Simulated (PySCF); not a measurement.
**[BF2]+ (SMILES F[B+]F): PBE/STO-3G**

What is the vertical ionisation energy of [BF2]+ at PBE/STO-3G? The job is set up through a Python script.

The results are computed with PySCF 2.14.0.

7 further runs of the same task are left out: 7 set aside as unsound or not needed.

## 1. The structure to begin with

The species is [BF2]+ (3 atoms), meant as a singlet with charge +1. SMILES: `F[B+]F`. Geometry: relaxed at GFN2-xTB.

Bond lengths: F1–B2 1.219 Å, B2–F3 1.219 Å. Angles: F1–B2–F3 179.9°.

## 2. A single-point energy at PBE/STO-3G

geometry.xyz reads:

```xyz
3
BF2
F      0.327370     1.133870     0.305680
B      0.000740    -0.000320     0.000370
F     -0.328120    -1.133550    -0.306050
```

job.py reads:

```python
# F[B+]F
from pyscf import gto, dft

mol = gto.M(
    atom='geometry.xyz',
    spin=0,
    basis='sto-3g',
    charge=1,
    verbose=3,
    max_memory=1860,
)

ks = dft.RKS(mol, xc='pbe')
ks.grids.level = 5
ks.conv_tol = 1e-10
ks.kernel()
if not ks.converged:
    ks = ks.newton().run(ks.mo_coeff, ks.mo_occ)

e_final = ks.e_tot
print('E(%s) = %.9f' % ('PBE', e_final))
```

The run is started by

```sh
OMP_NUM_THREADS=1 python job.py
```

Standard output:

```text
converged SCF energy = -220.913006641688
E(PBE) = -220.913006642
```

Run time: 1.6 s. Hardware: 1 thread of Intel Xeon Platinum 8488C (Sapphire Rapids), shared host; peak memory 0.18 GiB.

## 3. Doublet [BF2]2+, same level

input.py reads:

```python
from pyscf import gto, dft

molecule = gto.M(
    atom='''
F        0.327370       1.133870       0.305680
B        0.000740      -0.000320       0.000370
F       -0.328120      -1.133550      -0.306050
''',
    charge=2,
    basis='sto-3g',
    max_memory=1860,
    spin=1,
    verbose=3,
)

calc0 = dft.UKS(molecule, xc='pbe')
calc0.conv_tol = 1e-10
calc0.grids.level = 5
calc0.kernel()
if not calc0.converged:
    calc0 = calc0.newton().run(calc0.mo_coeff, calc0.mo_occ)

e_tot = calc0.e_tot
print('Final energy', e_tot)
```

The run is started by

```sh
OMP_NUM_THREADS=1 python input.py
```

Standard output:

```text
converged SCF energy = -220.03240382304  <S^2> = 0.75794474  2S+1 = 2.007929
Final energy -220.03240382303954
```

Run time: 2.7 s. Hardware: 1 thread of Intel Xeon Platinum 8488C (Sapphire Rapids), shared host; peak memory 0.19 GiB.

## 4. What came out

At PBE/STO-3G:

| quantity | value |
| --- | --- |
| singlet [BF2]+: total energy | -220.91301 Eh |
| singlet [BF2]+: HOMO energy | -17.77 eV |
| singlet [BF2]+: LUMO energy | -7.63 eV |
| singlet [BF2]+: HOMO–LUMO gap | 10.14 eV |
| doublet [BF2]2+: total energy | -220.03240 Eh |
| doublet [BF2]2+: HOMO energy (highest over α and β) | -30.29 eV |
| doublet [BF2]2+: LUMO energy (lowest over α and β) | -30.09 eV |
| doublet [BF2]2+: ⟨S²⟩ | 0.758 |
| vertical ionisation energy (to the doublet dication) | 23.962 eV |

**Reading.** Removing an electron at fixed nuclei costs 23.96 eV (2312 kJ/mol). −ε(HOMO) before ionisation, 17.77 eV, is 6.19 eV below this ionisation energy. In a minimal basis such a difference can be off by several eV, whatever the method. Mulliken charges (doublet [BF2]2+) run from +0.41 on F1 to +1.18 on B2.
